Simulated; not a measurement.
PBE-D3(BJ) against CCSD(T) for hydrogen peroxide, multiplicity 1. Each level is taken at its own relaxed geometries (where no basis is named, def2-TZVP; correlated levels with the program's default frozen cores; DFT functionals carry a dispersion term only where D3 is named; B3LYP without a tag has the VWN-RPA local term).

The structure compared is the lowest at CCSD(T) among those that both levels reach and that pass the checks made (modes over 15 cm⁻¹, clear bonding, no singlet with degenerate open orbitals and, where defined, T1 under 0.022 for singlets or 0.03 for open shells and <S²> within 0.1 of the pure value). Its geometry at CCSD(T):

```xyz
4

O     -0.6294     0.2281     0.3830
O      0.6169     0.2740    -0.3732
H     -1.1773    -0.2761    -0.2367
H      1.1899    -0.2260     0.2269
```
Charge 0, spin multiplicity 1.

| quantity | B3LYP/6-31G* | HF/6-31G* | PBE-D3(BJ) | B3LYP (VWN5)-D3(BJ) | CCSD(T) | PBE-D3(BJ) − CCSD(T) |
|---|---|---|---|---|---|---|
| mean O–H bond (Å) | 0.974 | 0.949 | 0.978 | 0.968 | 0.969 | +0.009 |
| mean O–O bond (Å) | 1.456 | 1.397 | 1.465 | 1.451 | 1.458 | +0.007 |
| highest mode (cm⁻¹) | 3708 | 4092 | 3632 | 3742 | 3761 | -129 |
| harmonic zero-point energy (kcal/mol) | 16.47 | 18.38 | 16.00 | 16.51 | 16.48 | -0.48 |

The ab initio and DFT runs are restricted. Only some starts were tried; other isomers or loose complexes may lie lower. Modes are matched by rank, not by symmetry. 

CCSD(T) is a level with limits of its own, so these are differences from it and not errors. Differences are taken before rounding.
Bonds are judged by distance (1.2 times the sum of covalent radii, 1.32 for bridging hydrogen, 1.5 where pieces are held stiffly; atoms across a flat four-ring of two O, N, S or halogen bridges, and doubly bridged s-block atoms, are not joined).
